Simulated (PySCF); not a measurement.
C4H5 (SMILES [CH2]C#CC), doublet, at a GFN2-xTB geometry. Base run: B3LYP/3-21G run with PySCF.

Geometry (Å):
```xyz
9

C     -0.0167    -0.1447     2.0545
C     -0.0057    -0.0502     0.7057
C      0.0042     0.0341    -0.5131
C      0.0159     0.1373    -1.9507
H     -0.9451    -0.1998     2.5940
H      0.9027    -0.1659     2.6114
H     -0.0006     1.1873    -2.2528
H      0.9172    -0.3238    -2.3572
H     -0.8601    -0.3565    -2.3740
```
Charge 0, spin multiplicity 2.
Orbitals are unrestricted.
All else is at PySCF's defaults.
Base energy -154.47806 Eh.

The base run was repeated with changes; each row names its change, and settings that it needs were set with it.

```
change                                                           ΔE vs base (kcal/mol)  <S^2>  SCF cycles  dipole (D)
---------------------------------------------------------------  ---------------------  -----  ----------  ----------
base                                                                             0.000  0.769          12        0.90
charge = -1; multiplicity = 1                                                    12.72  0.000          10           -
reference = restricted open-shell                                                 1.80  0.750          10        0.91
charge = 0; multiplicity = 6; reference = restricted open-shell                    ___  8.750           9        0.04
charge = 1; multiplicity = 1                                                     178.7  0.000          10           -
charge = 0; multiplicity = 4                                                     131.7  3.766          11        0.90
charge = 1; multiplicity = 3                                                     222.5  2.016          11           -
charge = 2; multiplicity = 2; reference = restricted open-shell                  563.5  0.750          11           -
charge = 2; multiplicity = 2                                                     563.2  0.753          13           -
charge = 0; multiplicity = 6                                                       ___    ___          10        0.04
```

Task: Fill in the missing entries.

Result: 
- charge = 0; multiplicity = 6; reference = restricted open-shell, ΔE vs base (kcal/mol): 315.2
- charge = 0; multiplicity = 6, ΔE vs base (kcal/mol): 312.4
- charge = 0; multiplicity = 6, <S^2>: 8.763

Open shells are given as the SCF converged; they aren't shown to be the lowest states, and a large step between rows can be another state.

All states are at the same geometry, so the differences are vertical. Another spin state of an ion may lie lower. Anions depend strongly on diffuse functions, and one that lies above the neutral species isn't bound at this level. A row whose <S^2> is well above S(S+1) is a mixture of spin states.
